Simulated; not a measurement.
# AlH4+ (singlet): trial inputs and their diagnosis at distance Al1–H5 = 2.478 Å

2 inputs are run for AlH4+ (singlet) as typed; the log has to tell whether the result can be used and what must change.

The runs use an electronic-structure code, Gaussian basis; the settings change from run to run.

47 further runs of the same task are left out: 33 for a known fault of the program, 9 that didn't finish, 5 set aside as unsound or not needed.

### Step 1. What is computed

The geometry derives from a PBE0/def2-TZVP stationary point (not a proven minimum). One bond is set to the value named and the two fragments are kept rigid.

5 atoms, charge 1, spin multiplicity 1.

Atoms are counted from 1 here; the program's logs count them from 0.

Bond lengths: Al1–H4 1.552 Å, H2–H3 0.770 Å.

Geometry (Å):

```xyz
5
AlH4
Al    0.0000    0.0298   -0.1144
H     0.0000   -0.3550    1.9266
H     0.0000    0.4146    1.9266
H     0.0000    1.5667   -0.3306
H     0.0000   -2.4241   -0.4595
```

### Step 2. Try 1

in.yaml

```yaml
crystal:
  periodic: [false, false, false]
  atoms:
    - {symbol: Al, position_ang: [0.000000, 0.029800, -0.114428]}
    - {symbol: H, position_ang: [0.000000, -0.354993, 1.926622]}
    - {symbol: H, position_ang: [-0.000001, 0.414593, 1.926622]}
    - {symbol: H, position_ang: [-0.000002, 1.566735, -0.330579]}
    - {symbol: H, position_ang: [0.000003, -2.424051, -0.459534]}
basis:
  gaussian: {orbitals: 6-31G}
total_charge: 1
correlation: {method: sc_nevpt2, electrons: outside_noble_gas, active_space: {window: {electrons: 2, orbitals: 2}, places: [1, 2]}}
```

Run with:

```bash
> dft run in.yaml --threads 1 --pin off --events-out ev --progress --plain --max-ram 2393MiB
```

Log:

```text
Error: invalid value for `correlation.active_space`: name one of window, places and ras
```

Wall time 0.03 s (1 thread of Arm Neoverse V2, shared host).

What is wrong: The run was refused. The active space is defined twice. To mend it, keep one definition.

### Step 3. Try 2

in.yaml

```yaml
crystal:
  periodic: [false, false, false]
  atoms:
    - {symbol: Al, position_ang: [0.000000, 0.029800, -0.114428]}
    - {symbol: H, position_ang: [0.000000, -0.354993, 1.926622]}
    - {symbol: H, position_ang: [-0.000001, 0.414593, 1.926622]}
    - {symbol: H, position_ang: [-0.000002, 1.566735, -0.330579]}
    - {symbol: H, position_ang: [0.000003, -2.424051, -0.459534]}
basis:
  gaussian: {orbitals: def2-SVP}
total_charge: 1
magnetization: {spin_polarized: false}
correlation: {method: fic_mrcisd_q, electrons: valence}
```

Launched as before.

Log:

```text
Error: this correlation method needs an active space: name one as the reference
```

Wall time 0.03 s (1 thread of Arm Neoverse V2, shared host).

Diagnosis: The run was refused. This method needs an active space and has none. To mend it, add an active_space block.

### Step 4. Summary

| try | level | ended | cause | time |
| --- | --- | --- | --- | --- |
| 1 | NEVPT2(2,2)/6-31G | refused | the active space is defined twice | 0.03 s |
| 2 | 'fic_mrcisd_q'/def2-SVP | refused | this method needs an active space and has none | 0.03 s |

2 refused.
